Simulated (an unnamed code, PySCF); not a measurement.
Pair of molecules: CH4 (SMILES C) (first 5 atoms) with C2H4 (SMILES C=C); geometry from B3LYP-D3(BJ)/def2-TZVP, rigid monomers moved along the line of their centres of mass till C1···H10 is 2.75 Å.
(charge 0, multiplicity 1):
```xyz
11

C     -0.02385     0.00879    -0.10416
H     -0.36699     1.00581    -0.37762
H      0.89607     0.08771     0.47345
H     -0.78793    -0.48644     0.49343
H      0.16272    -0.57005    -1.00766
C      0.23513    -0.63039     3.41906
C     -0.20178     0.61809     3.34871
H      0.41199    -1.11965     4.36931
H      0.43415    -1.21397     2.52857
H     -0.37790     1.10588     2.39799
H     -0.40092     1.20263     4.23883
```

Counterpoise-corrected where a basis set is named; no monomer relaxation. Rows marked so take none.

Frozen-core correlation. CBS(a, b) extrapolates the correlation energy as X⁻³ and adds the Hartree–Fock energy of set b. Rows in 6-311+G**, 6-31G* carry no dispersion term and start afresh at each structure (6-31G* with six Cartesian d functions).

The values were computed with the unnamed code (Gaussian orbitals); PySCF for 6-311+G** rows, 6-31G* rows, the dispersion terms. Each number belongs to the level named beside it.

| level | interaction energy (kcal/mol) |
|---|---|
| HF/6-31G* (no counterpoise) | 1.31 |
| PBE-D3(BJ)/def2-TZVPPD | -0.74 |
| r2SCAN/def2-TZVPPD | -0.16 |
| B3LYP/6-311+G** (no counterpoise) | 1.09 |
| B3LYP/def2-TZVPPD | 1.12 |
| B3LYP-D3(BJ)/def2-TZVPPD | -0.57 |
| wB97M-V/def2-TZVPPD | -0.54 |
| CCSD/aug-cc-pVDZ | … |
| MP2/CBS(aug-cc-pVDZ, aug-cc-pVTZ) + ΔCCSD(T)/aug-cc-pVDZ | … |

**Question.** Complete the blanks.

**Answer.** 
- CCSD/aug-cc-pVDZ, interaction energy (kcal/mol): 0.02
- MP2/CBS(aug-cc-pVDZ, aug-cc-pVTZ) + ΔCCSD(T)/aug-cc-pVDZ, interaction energy (kcal/mol): -0.68

The unnamed code is an electronic-structure program.
